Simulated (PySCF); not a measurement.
Predicted microwave data (PBE0-D3(BJ)/def2-SVP geometry optimisation, gas phase (PySCF)) for one isomer of C4H6F2:

* Rotational constants: A = 7946, B = 1885, C = 1659 MHz
* Dipole components: |μa| = 1.34 D, |μb| = 0.35 D, |μc| = 0.26 D
* Inertial defect: -26.98 u·Å²
* κ: -0.93

Question: Which structure is it? (One computed conformer of each.)
A. `[CH3:1]/[CH:2]=[CH:3]\[CH:4]([F:5])[F:6]` with C2–C3–C4–F5 70°
B. `[CH3:1][CH2:2][CH:3]=[C:4]([F:5])[F:6]` with C1–C2–C3–C4 -118°
C. `[F:1][CH2:2][C:3]1([F:4])[CH2:5][CH2:6]1` with F1–C2–C3–F4 180°
D. `[CH3:1]/[CH:2]=[C:3](/[F:4])[CH2:5][F:6]` with C2–C3–C5–F6 -1°
E. `[CH3:1][C@H:2]([F:3])/[CH:4]=[CH:5]\[F:6]` with C1–C2–C4–C5 -110°

Answer: B. It is CCC=C(F)F, a near-prolate asymmetric top, point group C1. The candidates at the same level (rigid rotor, commonest isotopes):

```
         SMILES  A (MHz)  B (MHz)  C (MHz)  μa (D)  μb (D)  μc (D)  Δ (u·Å²)  point group                        rotor
C[C@H](F)/C=C\F     6371     2038     1869    0.71    1.08    1.24    -56.81           C1  near-prolate asymmetric top
    C/C=C\C(F)F     6976     2240     1867    2.36    0.56    0.74    -27.38           C1               asymmetric top
    C/C=C(/F)CF     3859     3410     1852    0.10    0.01    0.03     -6.35      near Cs               asymmetric top
      CCC=C(F)F     7946     1885     1659    1.34    0.35    0.26    -26.98           C1  near-prolate asymmetric top
     FCC1(F)CC1     5351     3162     2400    0.06    0.11    0.00    -43.70           Cs               asymmetric top
```

`C/C=C\C(F)F` has B 19 % too high; `FCC1(F)CC1` has B 68 % too high; `C[C@H](F)/C=C\F` has A 20 % too low; `C/C=C(/F)CF` has B 81 % too high. No structure here is proved a minimum.

Time and hardware: 5 timed runs behind this (PBE0-D3(BJ)/def2-SVP geometry optimisation; inputs of 12 atoms) took 31 to 87 s of wall time each (median 49 s), on one thread of various Arm Neoverse processors. The hosts were shared with other jobs, which can slow a run.
